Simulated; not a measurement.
# bcc Fe

These are LDA (PAW) values and carry that method's errors.

Settings: plane-wave cutoff 500 eV, 14×22×1 k mesh (along the axes of the cell as run), Fermi–Dirac smearing 0.1 eV, scalar-relativistic PAW data made under PBE.

Cell: relaxed at this level.

```
Item                                 Result
--------------------------------  ---------
surface energy of the (211) face  3.39 J/m²
work function of the (211) face     4.63 eV
```

The slab of 12 atoms is relaxed and unreconstructed.

Computed values are for the static lattice.

Cost on a shared machine: roughly 110 core-minutes.
